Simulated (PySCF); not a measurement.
**C6H10 (SMILES CC1CC=CC1) at 4 levels**

We compute a comparison of 4 runs (BLYP/6-31G*, PBE/6-31G*, PBE0/6-31G*, TPSS/6-31G*) of C6H10. The job is set up through a Python script.

The results are computed with PySCF 2.14.0.

**1. The molecule**

C6H10 has 16 atoms, charge 0, and is taken as a singlet. SMILES: `CC1CC=CC1`. The coordinates come from a GFN2-xTB relaxation. This is one conformer, not always the lowest.

Bond lengths: C1–C2 1.523 Å, C2–C3 1.545 Å, C3–C4 1.498 Å, C4–C5 1.320 Å, C2–C6 1.545 Å, C5–C6 1.498 Å, C1–H7 1.088 Å, C1–H8 1.088 Å, C1–H9 1.088 Å, C2–H10 1.094 Å, C3–H11 1.092 Å, C3–H12 1.094 Å, C4–H13 1.077 Å, C5–H14 1.077 Å, C6–H15 1.094 Å, C6–H16 1.092 Å. Some angles: C1–C2–C3 112.6°, C1–C2–C6 112.6°, C3–C2–C6 105.4°, C2–C3–C4 104.4°, C3–C4–C5 112.3°, C4–C5–C6 112.3°, C2–C6–C5 104.4°, C1–C2–H10 108.5°, C3–C2–H10 108.9°, C6–C2–H10 108.9°.

**2. A single-point energy at BLYP/6-31G(d) (spherical functions) (run 1)**

Input file calc.py:

```python
from pyscf import gto, dft

system = gto.M(
    atom='''
C     -0.797710    -1.246804     3.249838
C      0.491537     0.320327     1.208933
C      1.863138    -1.329498    -0.770044
C      1.093433    -0.226030    -3.260193
C     -0.657322     1.534344    -3.014907
C     -1.395657     1.946153    -0.313865
H      0.582149    -2.379978     4.270384
H     -2.187207    -2.510974     2.412235
H     -1.756689    -0.027080     4.599537
H      1.870130     1.566470     2.113923
H      3.910637    -1.298450    -0.522037
H      1.256876    -3.301824    -0.648516
H      1.907074    -0.884675    -5.005431
H     -1.538124     2.579042    -4.523248
H     -3.341092     1.319256    -0.004951
H     -1.301209     3.939720     0.208342
''',
    max_memory=1860,
    basis='6-31g*',
    verbose=4,
    unit='bohr',
    charge=0,
)

ks = dft.RKS(system)
ks.xc = 'blyp'
ks.grids.level = 5
ks.conv_tol = 1e-10
ks.kernel()
if not ks.converged:
    ks = ks.newton().run(ks.mo_coeff, ks.mo_occ)

etot = ks.e_tot
print('Final energy', etot)
```

Started as:

```console
$ OMP_NUM_THREADS=1 python calc.py
```

The log of the run:

```text
PySCF version 2.14.0

[... 90 lines left out ...]
converged SCF energy = -234.481886872549
Final energy -234.48188687254918
```

It took 64 s on 1 thread of Intel Xeon at 2.70GHz, shared host; peak memory 0.55 GiB.

**3. A single-point energy at PBE/6-31G(d) (spherical functions) (run 2)**

Input file job.py:

```python
from pyscf import gto, dft

mol = gto.Mole()
mol.atom = '''
C       -0.422130      -0.659780       1.719740
C        0.260110       0.169510       0.639740
C        0.985930      -0.703540      -0.407490
C        0.578620      -0.119610      -1.725220
C       -0.347840       0.811940      -1.595420
C       -0.738550       1.029860      -0.166090
H        0.308060      -1.259430       2.259790
H       -1.157420      -1.328750       1.276500
H       -0.929600      -0.014330       2.433970
H        0.989630       0.828940       1.118640
H        2.069420      -0.687110      -0.276250
H        0.665110      -1.747250      -0.343180
H        1.009180      -0.468150      -2.648760
H       -0.813940       1.364770      -2.393600
H       -1.768030       0.698120      -0.002620
H       -0.688570       2.084810       0.110250
'''
mol.max_memory = 1860
mol.verbose = 3
mol.basis = '6-31g*'
mol.build()

ks = dft.RKS(mol, xc='pbe')
ks.grids.level = 5
ks.conv_tol = 1e-10
ks.kernel()
if not ks.converged:
    ks = ks.newton().run(ks.mo_coeff, ks.mo_occ)

energy = ks.e_tot
print('Final energy', energy)
```

Started as:

```console
$ OMP_NUM_THREADS=1 python job.py
```

The log of the run:

```text
converged SCF energy = -234.298745757784
Final energy -234.29874575778445
```

It took 77 s on 1 thread of Intel Xeon at 2.70GHz, shared host; peak memory 0.55 GiB.

Run 3 isn't shown in full; the table further down has it.

**4. The energy at TPSS/6-31G(d) (spherical functions) (run 4)**

Input file calc.py:

```python
# cyclopentene, 4-methyl-
from pyscf import gto, dft

mol = gto.M(
    atom='''
C     -0.422130    -0.659780     1.719740
C      0.260110     0.169510     0.639740
C      0.985930    -0.703540    -0.407490
C      0.578620    -0.119610    -1.725220
C     -0.347840     0.811940    -1.595420
C     -0.738550     1.029860    -0.166090
H      0.308060    -1.259430     2.259790
H     -1.157420    -1.328750     1.276500
H     -0.929600    -0.014330     2.433970
H      0.989630     0.828940     1.118640
H      2.069420    -0.687110    -0.276250
H      0.665110    -1.747250    -0.343180
H      1.009180    -0.468150    -2.648760
H     -0.813940     1.364770    -2.393600
H     -1.768030     0.698120    -0.002620
H     -0.688570     2.084810     0.110250
''',
    verbose=3,
    spin=0,
    max_memory=1860,
    basis='6-31g*',
)

myscf = dft.RKS(mol)
myscf.xc = 'tpss'
myscf.conv_tol = 1e-10
myscf.grids.level = 5
myscf.kernel()
if not myscf.converged:
    myscf = myscf.newton().run(myscf.mo_coeff, myscf.mo_occ)

e_tot = myscf.e_tot
print('E(%s) = %.9f' % ('TPSS', e_tot))
```

Started as:

```console
$ OMP_NUM_THREADS=1 python calc.py
```

The log of the run:

```text
converged SCF energy = -234.676413655416
E(TPSS) = -234.676413655
```

Wall time 1.9 min (1 thread of Intel Xeon at 2.70GHz, shared host); peak memory 0.61 GiB.

**5. All runs side by side**

```
run                              level  energy (Eh)  dipole moment (D)  HOMO energy (eV)  LUMO energy (eV)  wall time
  1  BLYP/6-31G* (spherical functions)  -234.481887               0.16             -5.22              0.36       64 s
  2   PBE/6-31G* (spherical functions)  -234.298746               0.19             -5.40              0.17       77 s
  3  PBE0/6-31G* (spherical functions)  -234.347382               0.17             -6.60              1.22       54 s
  4  TPSS/6-31G* (spherical functions)  -234.676414               0.17             -5.49              0.34    1.9 min
```

**6. Results**

| quantity | value |
| --- | --- |
| run 4: total energy | -234.67641 Eh |
| run 4: dipole moment | 0.17 D |
| run 4: HOMO energy | -5.49 eV |
| run 4: LUMO energy | 0.34 eV |
| run 4: HOMO–LUMO gap | 5.83 eV |

In words: The dipole moment (its size) runs from 0.16 D (BLYP/6-31G*) to 0.19 D (PBE/6-31G*). The HOMO–LUMO gap runs from 5.57 eV (PBE/6-31G*) to 7.82 eV (PBE0/6-31G*). Totals of different functionals can't be ranked against each other. All runs together took 5.1 min, the longest 1.9 min.
